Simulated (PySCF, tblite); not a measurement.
# C₄H₇N: changes of charge, electronic excitations, EPR parameters, part 3 of 4

tblite 0.8.0 and PySCF 2.14.0. Atoms count from 0. Earlier steps stand in the parts before.

### Step 21. Single point (C4H7N+ (doublet)): CAM-B3LYP-D3(BJ)/ma-def2-TZVP

Geometry: PBE0-D3(BJ)/def2-SVP, that of another charge or spin state.

Job settings and geometry (Å):

```
{"job": {"kind": "sp", "xc": "CAM-B3LYP", "basis": "ma-def2-TZVP", "d3": "d3bj", "grid": 2, "scf": {"level_shift": 0.3, "max_cycle": 100}}, "charge": 1, "multiplicity": 2}
C      1.026228    -0.853670     0.251593
C      0.142538     0.233001    -0.364263
C     -1.348994    -0.041212    -0.161806
C      0.499935     1.549695     0.170958
N      0.776878     2.583567     0.611875
H      0.861753    -0.919721     1.337560
H      0.781374    -1.829594    -0.193183
H      2.092673    -0.651312     0.078761
H      0.347136     0.279861    -1.448234
H     -1.968477     0.742187    -0.620807
H     -1.615811    -1.006248    -0.617580
H     -1.594099    -0.087604     0.909899
```

The log of the run:

```text
final grid: 93432 points
cycle   1  E = -210.7481317938  dE =  1.003e+00  |g| = 5.245e-01  |ddm| = 1.806e+00
cycle   2  E = -210.8172670134  dE = -6.914e-02  |g| = 4.932e-01  |ddm| = 6.813e-01
cycle   3  E = -210.9050179736  dE = -8.775e-02  |g| = 1.419e-01  |ddm| = 2.720e-01
cycle   4  E = -210.9149107491  dE = -9.893e-03  |g| = 4.482e-02  |ddm| = 1.653e-01
cycle   5  E = -210.9165899793  dE = -1.679e-03  |g| = 1.794e-02  |ddm| = 7.533e-02
cycle   6  E = -210.9173206973  dE = -7.307e-04  |g| = 1.251e-02  |ddm| = 4.074e-02
cycle   7  E = -210.9180061486  dE = -6.855e-04  |g| = 9.889e-03  |ddm| = 3.503e-02
cycle   8  E = -210.9185470834  dE = -5.409e-04  |g| = 7.879e-03  |ddm| = 3.067e-02
cycle   9  E = -210.9188912788  dE = -3.442e-04  |g| = 6.398e-03  |ddm| = 2.196e-02
cycle  10  E = -210.9191790655  dE = -2.878e-04  |g| = 7.045e-03  |ddm| = 2.866e-02
cycle  11  E = -210.9193246429  dE = -1.456e-04  |g| = 4.717e-03  |ddm| = 1.332e-02
cycle  12  E = -210.9194467700  dE = -1.221e-04  |g| = 5.898e-03  |ddm| = 2.100e-02
cycle  13  E = -210.9195259472  dE = -7.918e-05  |g| = 5.557e-03  |ddm| = 1.545e-02
cycle  14  E = -210.9195750072  dE = -4.906e-05  |g| = 4.002e-03  |ddm| = 1.011e-02
cycle  15  E = -210.9196038466  dE = -2.884e-05  |g| = 3.432e-03  |ddm| = 8.922e-03
cycle  16  E = -210.9196210394  dE = -1.719e-05  |g| = 2.646e-03  |ddm| = 6.349e-03
cycle  17  E = -210.9196314458  dE = -1.041e-05  |g| = 1.875e-03  |ddm| = 4.910e-03
cycle  18  E = -210.9196376327  dE = -6.187e-06  |g| = 1.324e-03  |ddm| = 3.874e-03
cycle  19  E = -210.9196418978  dE = -4.265e-06  |g| = 1.052e-03  |ddm| = 3.899e-03
cycle  20  E = -210.9196439897  dE = -2.092e-06  |g| = 6.885e-04  |ddm| = 2.047e-03
cycle  21  E = -210.9196456094  dE = -1.620e-06  |g| = 5.147e-04  |ddm| = 2.198e-03
cycle  22  E = -210.9196468127  dE = -1.203e-06  |g| = 4.642e-04  |ddm| = 2.346e-03
cycle  23  E = -210.9196474230  dE = -6.102e-07  |g| = 3.089e-04  |ddm| = 1.377e-03
cycle  24  E = -210.9196477448  dE = -3.218e-07  |g| = 2.017e-04  |ddm| = 9.539e-04
cycle  25  E = -210.9196479269  dE = -1.821e-07  |g| = 1.561e-04  |ddm| = 7.372e-04
cycle  26  E = -210.9196480142  dE = -8.730e-08  |g| = 1.096e-04  |ddm| = 4.093e-04
cycle  27  E = -210.9196481055  dE = -9.131e-08  |g| = 1.059e-04  |ddm| = 6.189e-04
cycle  28  E = -210.9196481583  dE = -5.279e-08  |g| = 8.979e-05  |ddm| = 5.120e-04
cycle  29  E = -210.9196481864  dE = -2.812e-08  |g| = 7.043e-05  |ddm| = 3.874e-04
cycle  30  E = -210.9196481987  dE = -1.230e-08  |g| = 5.181e-05  |ddm| = 2.467e-04
cycle  31  E = -210.9196482040  dE = -5.268e-09  |g| = 3.404e-05  |ddm| = 1.433e-04
level shift removed, Fock matrix diagonalised once more
converged SCF energy = -210.9196482040
```

Run time: 47 s. Hardware: 1 thread of Arm Neoverse V2, shared host; peak memory 0.86 GiB.

### Step 22. Single point (C₄H₇N): CAM-B3LYP-D3(BJ)/ma-def2-TZVP

Geometry: PBE0-D3(BJ)/def2-SVP, that of another charge or spin state.

Job settings and geometry (Å):

```
{"job": {"kind": "sp", "xc": "CAM-B3LYP", "basis": "ma-def2-TZVP", "d3": "d3bj", "grid": 2, "scf": {"level_shift": 0.3, "max_cycle": 100}}, "charge": 0, "multiplicity": 1}
C      1.058700    -0.900449     0.183073
C      0.103381     0.243463    -0.089735
C     -1.374432    -0.044127    -0.261543
C      0.450535     1.506947     0.445793
N      0.761543     2.589557     0.816499
H      0.819625    -1.285707     1.197552
H      0.892781    -1.719592    -0.529653
H      2.114326    -0.596709     0.182683
H      0.423948     0.597951    -1.168657
H     -1.958634     0.836998    -0.559651
H     -1.527006    -0.866776    -0.973226
H     -1.754207    -0.381864     0.726653
```

The log of the run:

```text
final grid: 93432 points
cycle   1  E = -211.2026292497  dE =  5.484e-01  |g| = 6.775e-01  |ddm| = 2.520e+00
cycle   2  E = -211.2207632475  dE = -1.813e-02  |g| = 7.451e-01  |ddm| = 9.760e-01
cycle   3  E = -211.3136056536  dE = -9.284e-02  |g| = 2.360e-01  |ddm| = 3.108e-01
cycle   4  E = -211.3250762367  dE = -1.147e-02  |g| = 5.491e-02  |ddm| = 1.700e-01
cycle   5  E = -211.3258087647  dE = -7.325e-04  |g| = 1.165e-02  |ddm| = 8.086e-02
cycle   6  E = -211.3258572034  dE = -4.844e-05  |g| = 2.540e-03  |ddm| = 3.786e-02
cycle   7  E = -211.3258614065  dE = -4.203e-06  |g| = 9.978e-04  |ddm| = 1.645e-02
cycle   8  E = -211.3258620594  dE = -6.528e-07  |g| = 4.556e-04  |ddm| = 6.628e-03
cycle   9  E = -211.3258621828  dE = -1.234e-07  |g| = 1.893e-04  |ddm| = 3.586e-03
cycle  10  E = -211.3258622045  dE = -2.168e-08  |g| = 7.684e-05  |ddm| = 2.022e-03
cycle  11  E = -211.3258622083  dE = -3.768e-09  |g| = 2.894e-05  |ddm| = 1.103e-03
level shift removed, Fock matrix diagonalised once more
converged SCF energy = -211.3258622083
```

Wall time 11 s (1 thread of Arm Neoverse V2, shared host); peak memory 0.83 GiB.

### Step 23. Single point (C₄H₇N+ (doublet), CC(C)C#[N+]): CAM-B3LYP-D3(BJ)/ma-def2-TZVP

Geometry: PBE0-D3(BJ)/def2-SVP.

Settings changed since step 22:

```diff
@@ -1,2 +1,2 @@
-{"job": {"kind": "sp", "xc": "CAM-B3LYP", "basis": "ma-def2-TZVP", "d3": "d3bj", "grid": 2, "scf": {"level_shift": 0.3, "max_cycle": 100}}, "charge": 0, "multiplicity": 1}
+{"job": {"kind": "sp", "xc": "CAM-B3LYP", "basis": "ma-def2-TZVP", "d3": "d3bj", "grid": 2, "scf": {"level_shift": 0.3, "max_cycle": 100}}, "charge": 1, "multiplicity": 2}
 C      1.058700    -0.900449     0.183073
```

The log of the run:

```text
final grid: 93432 points
cycle   1  E = -210.7493528047  dE =  1.002e+00  |g| = 5.417e-01  |ddm| = 1.775e+00
cycle   2  E = -210.8133276122  dE = -6.397e-02  |g| = 5.312e-01  |ddm| = 7.175e-01
cycle   3  E = -210.9149724317  dE = -1.016e-01  |g| = 1.548e-01  |ddm| = 2.868e-01
cycle   4  E = -210.9264816627  dE = -1.151e-02  |g| = 4.834e-02  |ddm| = 1.579e-01
cycle   5  E = -210.9282431653  dE = -1.762e-03  |g| = 1.711e-02  |ddm| = 7.604e-02
cycle   6  E = -210.9288615525  dE = -6.184e-04  |g| = 1.111e-02  |ddm| = 3.985e-02
cycle   7  E = -210.9293422652  dE = -4.807e-04  |g| = 8.361e-03  |ddm| = 2.698e-02
cycle   8  E = -210.9296760099  dE = -3.337e-04  |g| = 5.960e-03  |ddm| = 2.228e-02
cycle   9  E = -210.9298572081  dE = -1.812e-04  |g| = 4.416e-03  |ddm| = 1.664e-02
cycle  10  E = -210.9299657171  dE = -1.085e-04  |g| = 3.492e-03  |ddm| = 1.453e-02
cycle  11  E = -210.9300240687  dE = -5.835e-05  |g| = 2.698e-03  |ddm| = 1.090e-02
cycle  12  E = -210.9300549936  dE = -3.092e-05  |g| = 2.147e-03  |ddm| = 8.321e-03
cycle  13  E = -210.9300701822  dE = -1.519e-05  |g| = 1.548e-03  |ddm| = 5.504e-03
cycle  14  E = -210.9300773382  dE = -7.156e-06  |g| = 1.226e-03  |ddm| = 3.982e-03
cycle  15  E = -210.9300808030  dE = -3.465e-06  |g| = 9.698e-04  |ddm| = 2.835e-03
cycle  16  E = -210.9300823726  dE = -1.570e-06  |g| = 6.122e-04  |ddm| = 1.790e-03
cycle  17  E = -210.9300829846  dE = -6.120e-07  |g| = 4.045e-04  |ddm| = 1.149e-03
cycle  18  E = -210.9300832090  dE = -2.244e-07  |g| = 2.717e-04  |ddm| = 7.371e-04
cycle  19  E = -210.9300832882  dE = -7.928e-08  |g| = 1.617e-04  |ddm| = 4.085e-04
cycle  20  E = -210.9300833154  dE = -2.721e-08  |g| = 9.012e-05  |ddm| = 2.289e-04
cycle  21  E = -210.9300833249  dE = -9.490e-09  |g| = 5.271e-05  |ddm| = 1.349e-04
level shift removed, Fock matrix diagonalised once more
converged SCF energy = -210.9300833249
```

Wall time 35 s (1 thread of Arm Neoverse V2, shared host); peak memory 0.86 GiB.

### Step 24. Single point (C4H7N): CAM-B3LYP-D3(BJ)/ma-def2-TZVP in acetonitrile

Geometry: PBE0-D3(BJ)/def2-SVP.

Job settings and geometry (Å):

```
{"job": {"kind": "sp", "xc": "CAM-B3LYP", "basis": "ma-def2-TZVP", "d3": "d3bj", "grid": 2, "solvent": "acetonitrile", "scf": {"level_shift": 0.3, "max_cycle": 100}}, "charge": 0, "multiplicity": 1}
C      1.026228    -0.853670     0.251593
C      0.142538     0.233001    -0.364263
C     -1.348994    -0.041212    -0.161806
C      0.499935     1.549695     0.170958
N      0.776878     2.583567     0.611875
H      0.861753    -0.919721     1.337560
H      0.781374    -1.829594    -0.193183
H      2.092673    -0.651312     0.078761
H      0.347136     0.279861    -1.448234
H     -1.968477     0.742187    -0.620807
H     -1.615811    -1.006248    -0.617580
H     -1.594099    -0.087604     0.909899
```

The log of the run:

```text
final grid: 93432 points
cycle   1  E = -211.2669577108  dE =  4.848e-01  |g| = 5.974e-01  |ddm| = 2.558e+00
cycle   2  E = -211.2996031491  dE = -3.265e-02  |g| = 5.711e-01  |ddm| = 7.649e-01
cycle   3  E = -211.3542668572  dE = -5.466e-02  |g| = 1.593e-01  |ddm| = 2.978e-01
cycle   4  E = -211.3596085226  dE = -5.342e-03  |g| = 3.187e-02  |ddm| = 1.550e-01
cycle   5  E = -211.3598821197  dE = -2.736e-04  |g| = 6.990e-03  |ddm| = 5.330e-02
cycle   6  E = -211.3599026568  dE = -2.054e-05  |g| = 2.059e-03  |ddm| = 3.096e-02
cycle   7  E = -211.3599055343  dE = -2.878e-06  |g| = 7.598e-04  |ddm| = 1.558e-02
cycle   8  E = -211.3599060324  dE = -4.980e-07  |g| = 3.524e-04  |ddm| = 5.856e-03
cycle   9  E = -211.3599061312  dE = -9.888e-08  |g| = 1.452e-04  |ddm| = 2.037e-03
cycle  10  E = -211.3599061496  dE = -1.835e-08  |g| = 5.910e-05  |ddm| = 7.239e-04
cycle  11  E = -211.3599061528  dE = -3.196e-09  |g| = 2.357e-05  |ddm| = 2.454e-04
level shift removed, Fock matrix diagonalised once more
converged SCF energy = -211.3599061528
```

It took 12 s on 1 thread of Arm Neoverse V2, shared host; peak memory 0.83 GiB.

### Step 25. Single point (C₄H₇N+ (doublet), CC(C)C#[N+]): CAM-B3LYP-D3(BJ)/ma-def2-TZVP in acetonitrile

Geometry: PBE0-D3(BJ)/def2-SVP.

Job settings and geometry (Å):

```
{"job": {"kind": "sp", "xc": "CAM-B3LYP", "basis": "ma-def2-TZVP", "d3": "d3bj", "grid": 2, "solvent": "acetonitrile", "scf": {"level_shift": 0.3, "max_cycle": 100}}, "charge": 1, "multiplicity": 2}
C      1.058700    -0.900449     0.183073
C      0.103381     0.243463    -0.089735
C     -1.374432    -0.044127    -0.261543
C      0.450535     1.506947     0.445793
N      0.761543     2.589557     0.816499
H      0.819625    -1.285707     1.197552
H      0.892781    -1.719592    -0.529653
H      2.114326    -0.596709     0.182683
H      0.423948     0.597951    -1.168657
H     -1.958634     0.836998    -0.559651
H     -1.527006    -0.866776    -0.973226
H     -1.754207    -0.381864     0.726653
```

The log of the run:

```text
final grid: 93432 points
cycle   1  E = -210.8856985714  dE =  8.657e-01  |g| = 4.897e-01  |ddm| = 1.773e+00
cycle   2  E = -210.9560206488  dE = -7.032e-02  |g| = 4.283e-01  |ddm| = 6.093e-01
cycle   3  E = -211.0221801223  dE = -6.616e-02  |g| = 1.127e-01  |ddm| = 2.416e-01
cycle   4  E = -211.0284220844  dE = -6.242e-03  |g| = 3.527e-02  |ddm| = 1.389e-01
cycle   5  E = -211.0293933820  dE = -9.713e-04  |g| = 1.260e-02  |ddm| = 5.901e-02
cycle   6  E = -211.0297532433  dE = -3.599e-04  |g| = 8.745e-03  |ddm| = 3.313e-02
cycle   7  E = -211.0300383730  dE = -2.851e-04  |g| = 6.779e-03  |ddm| = 2.160e-02
cycle   8  E = -211.0302552165  dE = -2.168e-04  |g| = 4.925e-03  |ddm| = 1.648e-02
cycle   9  E = -211.0303908198  dE = -1.356e-04  |g| = 3.837e-03  |ddm| = 1.272e-02
cycle  10  E = -211.0304767295  dE = -8.591e-05  |g| = 3.048e-03  |ddm| = 1.047e-02
cycle  11  E = -211.0305363080  dE = -5.958e-05  |g| = 2.802e-03  |ddm| = 1.049e-02
cycle  12  E = -211.0305681337  dE = -3.183e-05  |g| = 2.081e-03  |ddm| = 6.734e-03
cycle  13  E = -211.0305889188  dE = -2.079e-05  |g| = 2.212e-03  |ddm| = 6.861e-03
cycle  14  E = -211.0305997124  dE = -1.079e-05  |g| = 1.603e-03  |ddm| = 4.176e-03
cycle  15  E = -211.0306051868  dE = -5.474e-06  |g| = 1.319e-03  |ddm| = 3.136e-03
cycle  16  E = -211.0306078038  dE = -2.617e-06  |g| = 9.092e-04  |ddm| = 2.027e-03
cycle  17  E = -211.0306088813  dE = -1.077e-06  |g| = 6.028e-04  |ddm| = 1.254e-03
cycle  18  E = -211.0306093085  dE = -4.273e-07  |g| = 4.113e-04  |ddm| = 7.975e-04
cycle  19  E = -211.0306094736  dE = -1.651e-07  |g| = 2.739e-04  |ddm| = 5.061e-04
cycle  20  E = -211.0306095370  dE = -6.337e-08  |g| = 1.565e-04  |ddm| = 2.489e-04
cycle  21  E = -211.0306095597  dE = -2.271e-08  |g| = 7.755e-05  |ddm| = 1.349e-04
cycle  22  E = -211.0306095673  dE = -7.640e-09  |g| = 3.859e-05  |ddm| = 8.214e-05
level shift removed, Fock matrix diagonalised once more
converged SCF energy = -211.0306095673
```

It took 37 s on 1 thread of Arm Neoverse V2, shared host; peak memory 0.86 GiB.

### Step 26. Single point (C₄H₇N): M06-L/aug-cc-pVDZ

Geometry: PBE0-D3(BJ)/def2-SVP.

Job settings and geometry (Å):

```
{"job": {"kind": "sp", "xc": "M06-L", "basis": "aug-cc-pVDZ", "grid": 3, "scf": {"guess": "1e", "max_cycle": 100, "fallback": true}}, "charge": 0, "multiplicity": 1}
C      1.026228    -0.853670     0.251593
C      0.142538     0.233001    -0.364263
C     -1.348994    -0.041212    -0.161806
C      0.499935     1.549695     0.170958
N      0.776878     2.583567     0.611875
H      0.861753    -0.919721     1.337560
H      0.781374    -1.829594    -0.193183
H      2.092673    -0.651312     0.078761
H      0.347136     0.279861    -1.448234
H     -1.968477     0.742187    -0.620807
H     -1.615811    -1.006248    -0.617580
H     -1.594099    -0.087604     0.909899
```

The log of the run:

```text
final grid: 139032 points
cycle   1  E = -161.3612320362  dE =  5.994e+00  |g| = 6.431e+00  |ddm| = 2.096e+02
cycle   2  E = -144.1150459327  dE =  1.725e+01  |g| = 1.001e+01  |ddm| = 1.291e+02
cycle   3  E = -187.5220379314  dE = -4.341e+01  |g| = 7.148e+00  |ddm| = 6.706e+01
cycle   4  E = -202.1775443756  dE = -1.466e+01  |g| = 4.348e+00  |ddm| = 1.786e+01
cycle   5  E = -208.1414763945  dE = -5.964e+00  |g| = 3.542e+00  |ddm| = 1.199e+01
cycle   6  E = -203.3146455168  dE =  4.827e+00  |g| = 4.178e+00  |ddm| = 1.074e+01
cycle   7  E = -206.8670378694  dE = -3.552e+00  |g| = 3.706e+00  |ddm| = 4.355e+00
cycle   8  E = -208.1813936419  dE = -1.314e+00  |g| = 3.277e+00  |ddm| = 1.736e+00
cycle   9  E = -210.4890076640  dE = -2.308e+00  |g| = 1.655e+00  |ddm| = 4.568e+00
cycle  10  E = -210.9770913029  dE = -4.881e-01  |g| = 1.223e+00  |ddm| = 6.133e+00
cycle  11  E = -211.2770140113  dE = -2.999e-01  |g| = 6.435e-01  |ddm| = 3.819e+00
cycle  12  E = -211.3579330795  dE = -8.092e-02  |g| = 2.583e-01  |ddm| = 1.660e+00
cycle  13  E = -211.3730662181  dE = -1.513e-02  |g| = 5.679e-02  |ddm| = 6.665e-01
cycle  14  E = -211.3738190008  dE = -7.528e-04  |g| = 1.223e-02  |ddm| = 2.435e-01
cycle  15  E = -211.3738521418  dE = -3.314e-05  |g| = 5.293e-03  |ddm| = 4.956e-02
cycle  16  E = -211.3738591980  dE = -7.056e-06  |g| = 1.111e-03  |ddm| = 1.590e-02
cycle  17  E = -211.3738595417  dE = -3.437e-07  |g| = 2.399e-04  |ddm| = 7.137e-03
cycle  18  E = -211.3738595566  dE = -1.498e-08  |g| = 1.008e-04  |ddm| = 1.715e-03
cycle  19  E = -211.3738595590  dE = -2.346e-09  |g| = 4.211e-05  |ddm| = 6.575e-04
converged SCF energy = -211.3738595590
```

It took 41 s on 1 thread of Arm Neoverse V2, shared host.

### Step 27. Single point (C4H7N+ (doublet)): M06-L/aug-cc-pVDZ

Geometry: PBE0-D3(BJ)/def2-SVP, that of another charge or spin state.

Settings changed since step 26:

```diff
@@ -1,2 +1,2 @@
-{"job": {"kind": "sp", "xc": "M06-L", "basis": "aug-cc-pVDZ", "grid": 3, "scf": {"guess": "1e", "max_cycle": 100, "fallback": true}}, "charge": 0, "multiplicity": 1}
+{"job": {"kind": "sp", "xc": "M06-L", "basis": "aug-cc-pVDZ", "grid": 3, "scf": {"guess": "1e", "max_cycle": 100, "fallback": true}}, "charge": 1, "multiplicity": 2}
 C      1.026228    -0.853670     0.251593
```

The log of the run:

```text
final grid: 139032 points
cycle   1  E = -163.7089320960  dE =  3.788e+00  |g| = 4.530e+00  |ddm| = 1.398e+02
cycle   2  E = -145.5242695891  dE =  1.818e+01  |g| = 7.385e+00  |ddm| = 6.511e+01
cycle   3  E = -183.2015157311  dE = -3.768e+01  |g| = 5.320e+00  |ddm| = 4.906e+01
cycle   4  E = -197.4846402331  dE = -1.428e+01  |g| = 3.922e+00  |ddm| = 1.471e+01
cycle   5  E = -206.9583343205  dE = -9.474e+00  |g| = 2.435e+00  |ddm| = 7.415e+00
cycle   6  E = -202.1582912149  dE =  4.800e+00  |g| = 2.899e+00  |ddm| = 7.524e+00
cycle   7  E = -209.9552056666  dE = -7.797e+00  |g| = 1.168e+00  |ddm| = 6.592e+00
cycle   8  E = -210.2908203759  dE = -3.356e-01  |g| = 9.777e-01  |ddm| = 4.141e+00
cycle   9  E = -210.8961421462  dE = -6.053e-01  |g| = 3.317e-01  |ddm| = 3.050e+00
cycle  10  E = -210.6302358631  dE =  2.659e-01  |g| = 7.201e-01  |ddm| = 2.421e+00
cycle  11  E = -210.9457599189  dE = -3.155e-01  |g| = 1.465e-01  |ddm| = 2.078e+00
cycle  12  E = -210.9593213903  dE = -1.356e-02  |g| = 4.698e-02  |ddm| = 5.562e-01
cycle  13  E = -210.9594898817  dE = -1.685e-04  |g| = 4.391e-02  |ddm| = 2.941e-01
cycle  14  E = -210.9608743962  dE = -1.385e-03  |g| = 1.092e-02  |ddm| = 1.877e-01
cycle  15  E = -210.9609420187  dE = -6.762e-05  |g| = 4.622e-03  |ddm| = 4.240e-02
cycle  16  E = -210.9609604352  dE = -1.842e-05  |g| = 1.819e-03  |ddm| = 1.952e-02
cycle  17  E = -210.9609647958  dE = -4.361e-06  |g| = 1.926e-03  |ddm| = 2.295e-02
cycle  18  E = -210.9609688901  dE = -4.094e-06  |g| = 9.062e-04  |ddm| = 1.042e-02
cycle  19  E = -210.9609712460  dE = -2.356e-06  |g| = 8.718e-04  |ddm| = 1.381e-02
cycle  20  E = -210.9609745203  dE = -3.274e-06  |g| = 7.231e-04  |ddm| = 2.145e-02
cycle  21  E = -210.9609760654  dE = -1.545e-06  |g| = 5.261e-04  |ddm| = 1.276e-02
cycle  22  E = -210.9609776170  dE = -1.552e-06  |g| = 4.250e-04  |ddm| = 1.731e-02
cycle  23  E = -210.9609790043  dE = -1.387e-06  |g| = 2.927e-04  |ddm| = 2.599e-02
cycle  24  E = -210.9609790779  dE = -7.354e-08  |g| = 2.654e-04  |ddm| = 2.142e-03
cycle  25  E = -210.9609793417  dE = -2.638e-07  |g| = 7.409e-05  |ddm| = 1.314e-02
cycle  26  E = -210.9609793541  dE = -1.240e-08  |g| = 2.546e-05  |ddm| = 2.104e-03
cycle  27  E = -210.9609793557  dE = -1.615e-09  |g| = 2.512e-05  |ddm| = 8.115e-04
converged SCF energy = -210.9609793557
```

Run time: 94 s. Hardware: 1 thread of Arm Neoverse V2, shared host.

### Step 28. Single point (C₄H₇N): M06-L/aug-cc-pVDZ

Geometry: PBE0-D3(BJ)/def2-SVP, that of another charge or spin state.

Job settings and geometry (Å):

```
{"job": {"kind": "sp", "xc": "M06-L", "basis": "aug-cc-pVDZ", "grid": 3, "scf": {"guess": "1e", "max_cycle": 100, "fallback": true}}, "charge": 0, "multiplicity": 1}
C      1.058700    -0.900449     0.183073
C      0.103381     0.243463    -0.089735
C     -1.374432    -0.044127    -0.261543
C      0.450535     1.506947     0.445793
N      0.761543     2.589557     0.816499
H      0.819625    -1.285707     1.197552
H      0.892781    -1.719592    -0.529653
H      2.114326    -0.596709     0.182683
H      0.423948     0.597951    -1.168657
H     -1.958634     0.836998    -0.559651
H     -1.527006    -0.866776    -0.973226
H     -1.754207    -0.381864     0.726653
```

The log of the run:

```text
final grid: 139032 points
cycle   1  E = -161.5617131411  dE =  5.672e+00  |g| = 6.355e+00  |ddm| = 2.040e+02
cycle   2  E = -143.5221363080  dE =  1.804e+01  |g| = 1.004e+01  |ddm| = 1.452e+02
cycle   3  E = -186.2355959233  dE = -4.271e+01  |g| = 7.166e+00  |ddm| = 7.078e+01
cycle   4  E = -200.1096730729  dE = -1.387e+01  |g| = 5.203e+00  |ddm| = 2.032e+01
cycle   5  E = -205.6916586748  dE = -5.582e+00  |g| = 4.317e+00  |ddm| = 9.278e+00
cycle   6  E = -202.6461229553  dE =  3.046e+00  |g| = 4.639e+00  |ddm| = 7.454e+00
cycle   7  E = -203.3889928911  dE = -7.429e-01  |g| = 4.158e+00  |ddm| = 7.504e+00
cycle   8  E = -204.0569162788  dE = -6.679e-01  |g| = 3.875e+00  |ddm| = 8.978e+00
cycle   9  E = -210.4997588698  dE = -6.443e+00  |g| = 1.668e+00  |ddm| = 8.087e+00
cycle  10  E = -210.6330589344  dE = -1.333e-01  |g| = 1.632e+00  |ddm| = 7.460e+00
cycle  11  E = -211.1680279548  dE = -5.350e-01  |g| = 8.935e-01  |ddm| = 4.685e+00
cycle  12  E = -211.3420672482  dE = -1.740e-01  |g| = 2.351e-01  |ddm| = 1.802e+00
cycle  13  E = -211.3544718161  dE = -1.240e-02  |g| = 5.357e-02  |ddm| = 1.067e+00
cycle  14  E = -211.3552196781  dE = -7.479e-04  |g| = 9.638e-03  |ddm| = 2.923e-01
cycle  15  E = -211.3552425453  dE = -2.287e-05  |g| = 3.256e-03  |ddm| = 5.997e-02
cycle  16  E = -211.3552450573  dE = -2.512e-06  |g| = 7.853e-04  |ddm| = 2.496e-02
cycle  17  E = -211.3552452062  dE = -1.489e-07  |g| = 2.888e-04  |ddm| = 7.135e-03
cycle  18  E = -211.3552452264  dE = -2.018e-08  |g| = 1.193e-04  |ddm| = 1.829e-03
cycle  19  E = -211.3552452301  dE = -3.747e-09  |g| = 3.553e-05  |ddm| = 6.272e-04
converged SCF energy = -211.3552452301
```

Run time: 41 s. Hardware: 1 thread of Arm Neoverse V2, shared host.

(Part 3 of 4 ends here.)
